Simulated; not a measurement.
The first iterations of a band of CH5B + ClH (9 atoms, charge 0, multiplicity 1).

Method: RKS B3LYP-D4/6-31G*.

- movable images: 5
- climbing image: yes
- spring: 5.0 eV/Å²
- optimiser: quadratic models (default)
- start path: through a guess of the saddle point
- force threshold: 0.05 eV/Å
- iteration limit: 60
- end points: relaxed

Initial state:

```xyz
9
Properties=species:S:1:pos:R:3
B 0.022 0.147 0.278
C 0.058 0.374 1.829
H -0.875 0.137 2.353
H 0.903 -0.101 2.342
H 0.206 1.462 1.955
H 1.038 0.018 -0.342
H -1.001 0.261 -0.333
Cl -0.315 -2.742 0.399
H -0.471 -2.743 1.680
```

Final state:

```xyz
9
Properties=species:S:1:pos:R:3
B -0.075 -0.624 -0.735
C -0.013 -0.012 2.622
H -0.889 0.285 3.204
H 0.877 0.007 3.256
H 0.122 0.688 1.791
H 1.030 -0.185 -0.755
H -1.056 0.047 -0.745
Cl -0.268 -2.367 -0.716
H -0.161 -1.025 2.237
```

| iteration | highest image above the first end (eV) | largest band force component (eV/Å) |
| --- | --- | --- |
| 1 | 3.548 | 8.346 |
| 2 | 1.954 | 2.478 |
| 3 | 1.535 | 2.133 |
| 4 | 0.942 | 1.996 |
| 5 | 0.460 | 2.162 |

Does the band converge within its limit, and where does its top end?

The forces met the threshold. It ended after 15 iterations with the highest image 0.726 eV above the first end. A vibrational analysis at the climbing image gives one clearly imaginary mode, 990i cm⁻¹: a first-order saddle point. The orbitals stay closed-shell, which can raise the energy where a bond breaks towards radicals; this wasn't checked here.

Run time: 2.8 min on 1 thread of Arm Neoverse V1, with other jobs on the host, peak memory 0.12 GiB.
